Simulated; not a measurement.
Results of LDA (PAW) for CsCl-type TlCl.

Total energies, extrapolated to zero smearing (they compare only within this program, potentials and cutoff; free atoms with spin allowed, lowest state found):

```csv
system,energy (eV/atom)
"CsCl-type TlCl, relaxed",-6096.2277
free Tl atom,-11143.7848
free Cl atom,-1041.9904
```

Q: Work out the cohesive energy per atom.

A: E_coh = [1 × (-11143.7848) + 1 × (-1041.9904)]/2 − (-6096.2277) = 3.34 eV/atom. The reference value is 2.64 ± 0.03 eV/atom (derived here from tabulated measurements, copied from a table, unchecked, brought to a static lattice with a Debye model, atoms in their spin–orbit ground levels; inputs from the CRC Handbook), not set against a level without spin–orbit coupling.

Spin–orbit coupling, which matters for such heavy atoms, is left out.

The PAW data were made under PBE.
